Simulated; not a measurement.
Input for the program: U-CCSD(T)/cc-pV(T+d)Z on CS, a point of a bond scan (R = 3.524 Å). Files ending in .json are basis or fitting sets from the Basis Set Exchange.

Input:
```yaml
crystal:
  periodic: [false, false, false]
  atoms:
    - {symbol: C, position_ang: [-0.00000000, -0.00000000, -1.11416208]}
    - {symbol: S, position_ang: [0.00000000, 0.00000000, 2.40937550]}
basis:
  gaussian:
    orbitals: cc-pV_T+d_Z.json
correlation: {method: ccsd_t, electrons: outside_noble_gas}
scf: {omitted_lower_state_checks: [cluster_reference]}
magnetization: {spin_polarized: true, initial_magnetization: 0}
```

The log:

```
WARN dft: RAYON_NUM_THREADS=1 ignored (pool sized by the plan → 1); use --threads N
Functional definition: HF
these checks for a lower state are left out or cut short: cluster_reference
integrals: 0.06 GiB planned
398 factors; integrals over basis functions are off by at most 9.0e-4 eV
mean field: 0.10 GiB planned
mean field evaluation 1: about -11813.4465 eV, gradient 3.0e1 eV
mean field evaluation 2: about -11813.4471 eV, gradient 3.0e1 eV
mean field evaluation 4: about -11681.4493 eV, gradient 1.0e2 eV
mean field evaluation 8: about -11837.7863 eV, gradient 3.5e0 eV
mean field evaluation 16: about -11837.9478 eV, gradient 1.5e-6 eV
mean field evaluation 32: about -11841.1635 eV, gradient 5.7e0 eV
mean field evaluation 64: about -11841.3817 eV, gradient 2.8e-2 eV
mean field evaluation 96: about -11842.4400 eV, gradient 1.3e0 eV
mean field evaluation 128: about -11842.4245 eV, gradient 7.2e-2 eV
mean field evaluation 160: about -11842.3910 eV, gradient 6.5e-1 eV
mean field evaluation 192: about -11842.4383 eV, gradient 2.7e-2 eV
mean field evaluation 224: about -11842.4621 eV, gradient 9.0e-2 eV
mean field evaluation 256: about -11842.3335 eV, gradient 1.1e-4 eV
mean field evaluation 288: about -11842.4245 eV, gradient 3.2e-4 eV
mean field evaluation 320: about -11841.2739 eV, gradient 1.0e0 eV
mean field evaluation 352: about -11841.3263 eV, gradient 6.5e-2 eV
mean field evaluation 384: about -11783.6972 eV, gradient 7.8e1 eV
mean field evaluation 416: about -11833.0121 eV, gradient 3.3e0 eV
mean field -11842.46231484 eV, -435.2024629612 hartree, gradient 5.2e-6 eV, S^2 2.021152; 24 other end points of the search recorded, 0 dependent functions left out
6 core orbitals not correlated
reference -11842.46231484 eV, -435.2024629612 hartree; 5, 5 occupied and 58, 58 virtual orbitals, 398 factors
second order -5.03534092 eV of doubles, -0.00000000 eV of singles
coupled cluster: 0.17 GiB planned
cycle   1  -5.87558611 eV  change   -8.4e-1 eV  update   6.6e-2
cycle   2  -6.18863983 eV  change   -3.1e-1 eV  update   2.6e-2
cycle   3  -6.21498268 eV  change   -2.6e-2 eV  update   7.5e-3
cycle   4  -6.21773545 eV  change   -2.8e-3 eV  update   3.1e-3
cycle   5  -6.21783747 eV  change   -1.0e-4 eV  update   1.5e-3
cycle   6  -6.21803864 eV  change   -2.0e-4 eV  update   1.0e-3
cycle   7  -6.21818213 eV  change   -1.4e-4 eV  update   7.2e-4
cycle   8  -6.21831931 eV  change   -1.4e-4 eV  update   3.3e-4
cycle   9  -6.21825172 eV  change    6.8e-5 eV  update   1.3e-4
cycle  10  -6.21821924 eV  change    3.2e-5 eV  update   6.4e-5
cycle  11  -6.21824926 eV  change   -3.0e-5 eV  update   3.7e-5
cycle  12  -6.21825413 eV  change   -4.9e-6 eV  update   2.2e-5
cycle  13  -6.21825885 eV  change   -4.7e-6 eV  update   1.7e-5
cycle  14  -6.21824498 eV  change    1.4e-5 eV  update   1.3e-5
cycle  15  -6.21824341 eV  change    1.6e-6 eV  update   5.9e-6
coupled cluster: 0.17 GiB planned
perturbative correction -0.19204097 eV, -0.0070573754 hartree
Total energy: -11848.87259922 eV, -435.4380365672 hartree
Checks for a lower state left out: cluster_reference
```

The run converged. Its determinant has ⟨S²⟩ = 2.02, a mixture of spin states.

Cost: roughly 10 core-seconds.
